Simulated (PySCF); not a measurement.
# BH6OP: NMR shifts at several levels of theory, part 2 of 2

PySCF 2.14.0. Atoms count from 0.

## Step 9: NMR shieldings: KT2/pcSseg-2

The job: settings as JSON, then the geometry in Å.

```
{"job": {"kind": "nmr", "xc": "KT2", "basis": "pcSseg-2", "pop": false}, "charge": 0, "multiplicity": 1}
O     -1.352959    -1.162885    -0.345146
B     -2.138135    -0.378720     0.404581
P      1.701674     0.289388    -0.256433
H     -0.452984    -0.806135    -0.446813
H     -3.272654    -0.752953     0.599978
H     -1.717681     0.666635     0.866217
H      1.929336     1.607316    -0.745442
H      2.941375    -0.233053    -0.724841
H      2.171131     0.562294     1.059874
```

With the program's defaults for keys left out, this is: GIAO KT2/pcSseg-2 NMR shielding, non-relativistic, gas phase.

Output:

```text
coarse grid: 7520 points
cycle   1  E = -449.3561862701  dE = -4.699e-02  |g| = 7.793e-01  |ddm| = 1.750e+00
cycle   2  E = -448.7932501689  dE =  5.629e-01  |g| = 1.778e+00  |ddm| = 1.746e+00
cycle   3  E = -449.4614511251  dE = -6.682e-01  |g| = 1.750e-01  |ddm| = 1.464e+00
cycle   4  E = -449.4694304529  dE = -7.979e-03  |g| = 5.738e-02  |ddm| = 1.905e-01
cycle   5  E = -449.4702627823  dE = -8.323e-04  |g| = 9.215e-03  |ddm| = 5.266e-02
cycle   6  E = -449.4702860892  dE = -2.331e-05  |g| = 2.167e-03  |ddm| = 1.201e-02
cycle   7  E = -449.4702873046  dE = -1.215e-06  |g| = 8.644e-04  |ddm| = 3.933e-03
final grid: 66576 points
cycle   8  E = -449.4957438981  dE = -2.077e-04  |g| = 1.030e-02  |ddm| = 4.641e-02
cycle   9  E = -449.4957445860  dE = -6.879e-07  |g| = 6.496e-03  |ddm| = 8.931e-03
cycle  10  E = -449.4957504509  dE = -5.865e-06  |g| = 1.628e-03  |ddm| = 6.301e-03
cycle  11  E = -449.4957512724  dE = -8.215e-07  |g| = 4.359e-04  |ddm| = 1.941e-03
cycle  12  E = -449.4957513062  dE = -3.379e-08  |g| = 1.747e-04  |ddm| = 3.596e-04
cycle  13  E = -449.4957513119  dE = -5.731e-09  |g| = 3.655e-05  |ddm| = 1.302e-04
cycle  14  E = -449.4957513123  dE = -4.026e-10  |g| = 3.223e-06  |ddm| = 5.020e-05
converged SCF energy = -449.4957513123

GIAO shielding tensors (ppm)
atom      isotropic    diamagn.    paramagn.     s11        s22        s33       span
  0 O       81.871     384.510    -302.639   -100.564     41.415    304.760    405.323
  1 B       54.239     194.243    -140.003     21.476     37.418    103.824     82.348
  2 P      573.941     970.559    -396.618    537.658    590.770    593.396     55.738
  3 H       22.546      29.592      -7.046     16.442     18.328     32.868     16.426
  4 H       25.972      27.880      -1.909     25.727     25.960     26.228      0.502
  5 H       25.798      31.035      -5.237     24.577     25.083     27.733      3.156
  6 H       28.765      29.231      -0.466     24.891     25.658     35.745     10.853
  7 H       28.798      28.435       0.363     24.904     25.629     35.861     10.957
  8 H       28.760      29.458      -0.698     25.027     25.600     35.653     10.626
```

It took 13 s on 1 thread, shared host.

This run: δ O0 242.5, B1 44.1, P2 -260.8, H3 8.63, H5 5.38 ppm.

## Step 10: NMR shieldings: KT3/pcSseg-2

Settings changed since step 9:

```diff
@@ -1,2 +1,2 @@
-{"job": {"kind": "nmr", "xc": "KT2", "basis": "pcSseg-2", "pop": false}, "charge": 0, "multiplicity": 1}
+{"job": {"kind": "nmr", "xc": "KT3", "basis": "pcSseg-2", "pop": false}, "charge": 0, "multiplicity": 1}
 O     -1.352959    -1.162885    -0.345146
```

Method: GIAO KT3/pcSseg-2 NMR shielding, non-relativistic, gas phase.

Output:

```text
coarse grid: 7520 points
cycle   1  E = -449.0115187852  dE = -6.229e-02  |g| = 7.727e-01  |ddm| = 1.771e+00
cycle   2  E = -448.4740653821  dE =  5.375e-01  |g| = 1.741e+00  |ddm| = 1.813e+00
cycle   3  E = -449.1163282206  dE = -6.423e-01  |g| = 1.695e-01  |ddm| = 1.525e+00
cycle   4  E = -449.1237753328  dE = -7.447e-03  |g| = 5.624e-02  |ddm| = 1.850e-01
cycle   5  E = -449.1245888142  dE = -8.135e-04  |g| = 8.620e-03  |ddm| = 5.370e-02
cycle   6  E = -449.1246098656  dE = -2.105e-05  |g| = 2.042e-03  |ddm| = 1.088e-02
cycle   7  E = -449.1246109023  dE = -1.037e-06  |g| = 7.138e-04  |ddm| = 3.272e-03
final grid: 66576 points
cycle   8  E = -449.1478977373  dE = -2.106e-04  |g| = 1.102e-02  |ddm| = 4.212e-02
cycle   9  E = -449.1478593043  dE =  3.843e-05  |g| = 1.674e-02  |ddm| = 1.240e-02
cycle  10  E = -449.1479079166  dE = -4.861e-05  |g| = 4.235e-03  |ddm| = 1.003e-02
cycle  11  E = -449.1479111242  dE = -3.208e-06  |g| = 3.300e-04  |ddm| = 2.260e-03
cycle  12  E = -449.1479111588  dE = -3.459e-08  |g| = 1.024e-04  |ddm| = 5.058e-04
cycle  13  E = -449.1479111619  dE = -3.093e-09  |g| = 8.431e-06  |ddm| = 1.196e-04
cycle  14  E = -449.1479111619  dE = -1.933e-11  |g| = 2.598e-06  |ddm| = 1.579e-05
converged SCF energy = -449.1479111619

GIAO shielding tensors (ppm)
atom      isotropic    diamagn.    paramagn.     s11        s22        s33       span
  0 O       95.373     387.062    -291.688    -79.441     59.825    305.735    385.176
  1 B       56.086     194.242    -138.157     26.048     38.616    103.594     77.546
  2 P      567.215     969.856    -402.641    534.128    582.565    584.953     50.824
  3 H       22.840      30.191      -7.352     16.624     18.513     33.382     16.758
  4 H       26.283      28.045      -1.763     26.020     26.369     26.459      0.438
  5 H       26.120      31.477      -5.357     24.918     25.429     28.013      3.095
  6 H       28.967      29.506      -0.539     25.166     25.972     35.763     10.597
  7 H       29.025      28.673       0.352     25.204     25.968     35.903     10.699
  8 H       28.964      29.756      -0.792     25.305     25.909     35.678     10.374
```

It took 13 s on 1 thread, shared host.

Key values: δ O0 228.4, B1 42.6, P2 -245.7, H3 8.51, H5 5.23 ppm.

## Step 11: Shielding tensors: B97-D/pcSseg-2

Settings changed since step 10:

```diff
@@ -1,2 +1,2 @@
-{"job": {"kind": "nmr", "xc": "KT3", "basis": "pcSseg-2", "pop": false}, "charge": 0, "multiplicity": 1}
+{"job": {"kind": "nmr", "xc": "B97-D", "basis": "pcSseg-2", "pop": false}, "charge": 0, "multiplicity": 1}
 O     -1.352959    -1.162885    -0.345146
```

Method: GIAO B97-D/pcSseg-2 NMR shielding, non-relativistic, gas phase.

Output:

```text
coarse grid: 7520 points
cycle   1  E = -444.9496873382  dE = -7.151e-02  |g| = 7.663e-01  |ddm| = 1.803e+00
cycle   2  E = -444.4205566816  dE =  5.291e-01  |g| = 1.750e+00  |ddm| = 1.680e+00
cycle   3  E = -445.0495787577  dE = -6.290e-01  |g| = 1.663e-01  |ddm| = 1.410e+00
cycle   4  E = -445.0567876994  dE = -7.209e-03  |g| = 5.547e-02  |ddm| = 1.800e-01
cycle   5  E = -445.0575790451  dE = -7.913e-04  |g| = 8.916e-03  |ddm| = 5.058e-02
cycle   6  E = -445.0575993935  dE = -2.035e-05  |g| = 2.246e-03  |ddm| = 9.900e-03
cycle   7  E = -445.0576005592  dE = -1.166e-06  |g| = 7.859e-04  |ddm| = 2.963e-03
final grid: 66576 points
cycle   8  E = -445.0642322744  dE = -1.165e-04  |g| = 5.459e-03  |ddm| = 3.300e-02
cycle   9  E = -445.0642320675  dE =  2.069e-07  |g| = 4.100e-03  |ddm| = 5.868e-03
cycle  10  E = -445.0642347155  dE = -2.648e-06  |g| = 2.525e-03  |ddm| = 4.211e-03
cycle  11  E = -445.0642357605  dE = -1.045e-06  |g| = 6.053e-04  |ddm| = 1.352e-03
cycle  12  E = -445.0642358467  dE = -8.622e-08  |g| = 6.431e-05  |ddm| = 4.225e-04
cycle  13  E = -445.0642358473  dE = -6.331e-10  |g| = 2.528e-05  |ddm| = 8.277e-05
converged SCF energy = -445.0642358473

GIAO shielding tensors (ppm)
atom      isotropic    diamagn.    paramagn.     s11        s22        s33       span
  0 O       93.688     388.196    -294.508    -80.892     52.949    309.008    389.900
  1 B       52.988     194.014    -141.027     21.813     35.214    101.936     80.123
  2 P      543.221     968.784    -425.564    509.222    558.932    561.508     52.286
  3 H       22.740      30.390      -7.650     16.447     18.372     33.402     16.955
  4 H       26.246      28.497      -2.251     26.026     26.294     26.420      0.394
  5 H       26.058      31.219      -5.162     24.708     25.473     27.992      3.284
  6 H       28.930      29.468      -0.538     25.180     26.015     35.593     10.412
  7 H       28.977      28.709       0.268     25.207     25.995     35.729     10.523
  8 H       28.926      29.702      -0.775     25.321     25.952     35.506     10.185
```

Wall time 12 s (1 thread, shared host).

This run: δ O0 231.5, B1 43.4, P2 -248.6, H3 8.66, H5 5.34 ppm.

## Step 12: NMR shieldings: B3LYP/pcSseg-2

Settings changed since step 11:

```diff
@@ -1,2 +1,2 @@
-{"job": {"kind": "nmr", "xc": "B97-D", "basis": "pcSseg-2", "pop": false}, "charge": 0, "multiplicity": 1}
+{"job": {"kind": "nmr", "xc": "B3LYP", "basis": "pcSseg-2", "pop": false}, "charge": 0, "multiplicity": 1}
 O     -1.352959    -1.162885    -0.345146
```

Level: GIAO B3LYP/pcSseg-2 NMR shielding, non-relativistic, gas phase.

Output:

```text
coarse grid: 7520 points
cycle   1  E = -445.0638291138  dE = -1.127e-01  |g| = 6.919e-01  |ddm| = 1.778e+00
cycle   2  E = -444.8437778855  dE =  2.201e-01  |g| = 1.273e+00  |ddm| = 1.075e+00
cycle   3  E = -445.1466138926  dE = -3.028e-01  |g| = 8.927e-02  |ddm| = 7.891e-01
cycle   4  E = -445.1484203851  dE = -1.806e-03  |g| = 2.512e-02  |ddm| = 7.423e-02
cycle   5  E = -445.1485832265  dE = -1.628e-04  |g| = 3.691e-03  |ddm| = 2.218e-02
cycle   6  E = -445.1485857375  dE = -2.511e-06  |g| = 5.051e-04  |ddm| = 2.730e-03
final grid: 66576 points
cycle   7  E = -445.1522282032  dE = -5.197e-05  |g| = 2.122e-03  |ddm| = 2.149e-02
cycle   8  E = -445.1522279483  dE =  2.549e-07  |g| = 2.298e-03  |ddm| = 2.086e-03
cycle   9  E = -445.1522287679  dE = -8.196e-07  |g| = 7.600e-04  |ddm| = 1.378e-03
cycle  10  E = -445.1522288632  dE = -9.535e-08  |g| = 1.272e-04  |ddm| = 3.675e-04
cycle  11  E = -445.1522288673  dE = -4.129e-09  |g| = 1.738e-05  |ddm| = 1.062e-04
cycle  12  E = -445.1522288674  dE = -6.605e-11  |g| = 1.914e-06  |ddm| = 1.426e-05
converged SCF energy = -445.1522288674

GIAO shielding tensors (ppm)
atom      isotropic    diamagn.    paramagn.     s11        s22        s33       span
  0 O       90.515     387.582    -297.067    -89.379     47.291    313.632    403.011
  1 B       49.342     192.067    -142.725     14.847     30.903    102.275     87.428
  2 P      538.564     967.102    -428.538    505.306    554.084    556.302     50.996
  3 H       22.770      29.892      -7.121     16.179     18.379     33.753     17.574
  4 H       26.230      28.571      -2.341     25.931     26.294     26.465      0.534
  5 H       26.087      30.743      -4.656     24.687     25.445     28.130      3.443
  6 H       28.927      29.425      -0.498     25.150     25.933     35.699     10.549
  7 H       28.955      28.737       0.218     25.157     25.879     35.829     10.673
  8 H       28.925      29.631      -0.706     25.288     25.875     35.613     10.325
```

Run time: 9.2 s. Hardware: 1 thread, shared host.

In short: δ O0 235.3, B1 47.0, P2 -255.2, H3 8.62, H5 5.30 ppm.

## Step 13: Nuclear shieldings: PBE0/pcSseg-2

Settings changed since step 12:

```diff
@@ -1,2 +1,2 @@
-{"job": {"kind": "nmr", "xc": "B3LYP", "basis": "pcSseg-2", "pop": false}, "charge": 0, "multiplicity": 1}
+{"job": {"kind": "nmr", "xc": "PBE0", "basis": "pcSseg-2", "pop": false}, "charge": 0, "multiplicity": 1}
 O     -1.352959    -1.162885    -0.345146
```

Level: GIAO PBE0/pcSseg-2 NMR shielding, non-relativistic, gas phase.

Output:

```text
coarse grid: 7520 points
cycle   1  E = -444.7830130879  dE = -1.256e-01  |g| = 6.244e-01  |ddm| = 1.780e+00
cycle   2  E = -444.6492803632  dE =  1.337e-01  |g| = 1.049e+00  |ddm| = 8.784e-01
cycle   3  E = -444.8524513972  dE = -2.032e-01  |g| = 6.963e-02  |ddm| = 6.033e-01
cycle   4  E = -444.8535177097  dE = -1.066e-03  |g| = 1.830e-02  |ddm| = 5.275e-02
cycle   5  E = -444.8536011170  dE = -8.341e-05  |g| = 2.782e-03  |ddm| = 1.571e-02
cycle   6  E = -444.8536024706  dE = -1.354e-06  |g| = 3.452e-04  |ddm| = 1.971e-03
final grid: 66576 points
cycle   7  E = -444.8575461203  dE = -5.891e-05  |g| = 4.497e-03  |ddm| = 2.442e-02
cycle   8  E = -444.8575432978  dE =  2.822e-06  |g| = 6.153e-03  |ddm| = 5.545e-03
cycle   9  E = -444.8575501372  dE = -6.839e-06  |g| = 8.684e-04  |ddm| = 3.120e-03
cycle  10  E = -444.8575502859  dE = -1.487e-07  |g| = 1.733e-04  |ddm| = 6.999e-04
cycle  11  E = -444.8575502917  dE = -5.768e-09  |g| = 2.441e-05  |ddm| = 1.439e-04
cycle  12  E = -444.8575502918  dE = -1.397e-10  |g| = 5.689e-06  |ddm| = 3.564e-05
converged SCF energy = -444.8575502918

GIAO shielding tensors (ppm)
atom      isotropic    diamagn.    paramagn.     s11        s22        s33       span
  0 O       94.627     387.739    -293.112    -87.623     52.029    319.474    407.098
  1 B       51.682     193.639    -141.957     16.394     33.167    105.484     89.090
  2 P      560.869     967.364    -406.495    524.577    577.975    580.054     55.476
  3 H       22.574      29.987      -7.414     15.850     18.143     33.729     17.878
  4 H       25.993      28.285      -2.292     25.726     26.065     26.188      0.461
  5 H       25.864      30.898      -5.034     24.468     25.233     27.892      3.424
  6 H       28.748      29.271      -0.524     24.833     25.608     35.803     10.970
  7 H       28.775      28.519       0.255     24.850     25.550     35.925     11.075
  8 H       28.747      29.495      -0.748     24.972     25.551     35.718     10.746
```

Wall time 9.2 s (1 thread, shared host).

Key values: δ O0 233.5, B1 47.4, P2 -264.3, H3 8.67, H5 5.38 ppm.

## Step 14: Shielding tensors: mPW1PW91/pcSseg-2

Settings changed since step 13:

```diff
@@ -1,2 +1,2 @@
-{"job": {"kind": "nmr", "xc": "PBE0", "basis": "pcSseg-2", "pop": false}, "charge": 0, "multiplicity": 1}
+{"job": {"kind": "nmr", "xc": "mPW1PW91", "basis": "pcSseg-2", "pop": false}, "charge": 0, "multiplicity": 1}
 O     -1.352959    -1.162885    -0.345146
```

Method: GIAO mPW1PW91/pcSseg-2 NMR shielding, non-relativistic, gas phase.

Output:

```text
coarse grid: 7520 points
cycle   1  E = -445.0257361131  dE = -1.243e-01  |g| = 6.407e-01  |ddm| = 1.775e+00
cycle   2  E = -444.8841913811  dE =  1.415e-01  |g| = 1.077e+00  |ddm| = 9.005e-01
cycle   3  E = -445.0984296912  dE = -2.142e-01  |g| = 7.041e-02  |ddm| = 6.254e-01
cycle   4  E = -445.0995288379  dE = -1.099e-03  |g| = 1.874e-02  |ddm| = 5.466e-02
cycle   5  E = -445.0996158719  dE = -8.703e-05  |g| = 2.795e-03  |ddm| = 1.595e-02
cycle   6  E = -445.0996172442  dE = -1.372e-06  |g| = 3.454e-04  |ddm| = 2.002e-03
final grid: 66576 points
cycle   7  E = -445.1032246460  dE = -5.440e-05  |g| = 3.167e-03  |ddm| = 2.391e-02
cycle   8  E = -445.1032244963  dE =  1.497e-07  |g| = 3.413e-03  |ddm| = 4.153e-03
cycle   9  E = -445.1032266968  dE = -2.200e-06  |g| = 8.300e-04  |ddm| = 2.160e-03
cycle  10  E = -445.1032268132  dE = -1.165e-07  |g| = 1.896e-04  |ddm| = 5.271e-04
cycle  11  E = -445.1032268199  dE = -6.683e-09  |g| = 2.246e-05  |ddm| = 1.374e-04
cycle  12  E = -445.1032268200  dE = -1.181e-10  |g| = 5.082e-06  |ddm| = 3.143e-05
converged SCF energy = -445.1032268200

GIAO shielding tensors (ppm)
atom      isotropic    diamagn.    paramagn.     s11        s22        s33       span
  0 O       96.199     387.744    -291.545    -84.920     54.735    318.783    403.703
  1 B       51.988     193.852    -141.864     17.303     33.440    105.219     87.916
  2 P      555.506     967.482    -411.976    520.386    571.994    574.138     53.752
  3 H       22.655      30.015      -7.360     15.916     18.206     33.845     17.929
  4 H       26.083      28.316      -2.233     25.808     26.165     26.275      0.467
  5 H       25.955      31.016      -5.061     24.571     25.318     27.977      3.406
  6 H       28.796      29.313      -0.517     24.907     25.691     35.791     10.884
  7 H       28.825      28.561       0.264     24.926     25.633     35.915     10.989
  8 H       28.796      29.540      -0.744     25.047     25.634     35.707     10.660
```

Run time: 9.1 s. Hardware: 1 thread, shared host.

Key values: δ O0 230.9, B1 47.1, P2 -260.5, H3 8.64, H5 5.34 ppm.

## Step 15: Run by run: NMR shifts

Shifts (ppm) of some atoms, chosen among heavy atoms and hydrogens apart, with basis size and wall time:

| run | H3 | H5 | H4 | H7 | O0 | B1 | P2 | functions | time |
| --- | --- | --- | --- | --- | --- | --- | --- | --- | --- |
| HF/pcSseg-2 | 8.21 | 4.86 | 4.83 | 2.61 | 181.9 | 45.1 | -223.2 | 199 | 4.7 s |
| LDA/pcSseg-2 | 9.21 | 5.79 | 5.59 | 2.44 | 274.2 | 51.5 | -296.5 | 199 | 10 s |
| PBE/pcSseg-2 | 8.90 | 5.57 | 5.39 | 2.39 | 253.5 | 46.8 | -270.2 | 199 | 13 s |
| BLYP/pcSseg-2 | 8.78 | 5.44 | 5.25 | 2.37 | 250.2 | 46.1 | -258.2 | 199 | 12 s |
| BP86/pcSseg-2 | 8.87 | 5.54 | 5.35 | 2.42 | 249.0 | 46.2 | -265.3 | 199 | 12 s |
| OPBE/pcSseg-2 | 8.85 | 5.51 | 5.35 | 2.39 | 234.3 | 44.3 | -261.0 | 199 | 13 s |
| KT2/pcSseg-2 | 8.63 | 5.38 | 5.21 | 2.38 | 242.5 | 44.1 | -260.8 | 199 | 13 s |
| KT3/pcSseg-2 | 8.51 | 5.23 | 5.07 | 2.33 | 228.4 | 42.6 | -245.7 | 199 | 13 s |
| B97-D/pcSseg-2 | 8.66 | 5.34 | 5.15 | 2.42 | 231.5 | 43.4 | -248.6 | 199 | 12 s |
| B3LYP/pcSseg-2 | 8.62 | 5.30 | 5.16 | 2.43 | 235.3 | 47.0 | -255.2 | 199 | 9.2 s |
| PBE0/pcSseg-2 | 8.67 | 5.38 | 5.25 | 2.47 | 233.5 | 47.4 | -264.3 | 199 | 9.2 s |
| mPW1PW91/pcSseg-2 | 8.64 | 5.34 | 5.21 | 2.47 | 230.9 | 47.1 | -260.5 | 199 | 9.1 s |

## Step 16: Summary of results

This closing draws on all 2 parts.

| quantity | value |
| --- | --- |
| point group | C1 |
| rotational constants (main isotopes) | 28.71, 2.30, 2.17 GHz |
| 1H shifts against TMS (HF/pcSseg-2) | 8.21, 4.86, 4.83, 2.61, 2.60, 2.59 ppm |
| 17O shifts against H2O (HF/pcSseg-2) | 181.9 ppm |
| 11B shifts against BF3·OEt2 (HF/pcSseg-2) | 45.1 ppm |
| 31P shifts against H3PO4 (HF/pcSseg-2) | -223.2 ppm |
| range of the shift of O0 | 181.9 to 274.2 ppm |

**Reading.** Single values in the summary come from the first run of each kind that ended normally (HF/pcSseg-2), which need not be the best level. The structure rearranged or came apart on optimisation; the results belong to the end geometry, not to the formula as drawn. Shifts at one fixed geometry are not the observed spectrum, which averages over the motion. At HF/pcSseg-2: Shielding is most anisotropic at O0 (span 349 ppm, paramagnetic term -244 ppm). In ppm, O0 moves most: its shift spreads over 92.2 ppm, from 181.9 (HF/pcSseg-2) to 274.2 (LDA/pcSseg-2).
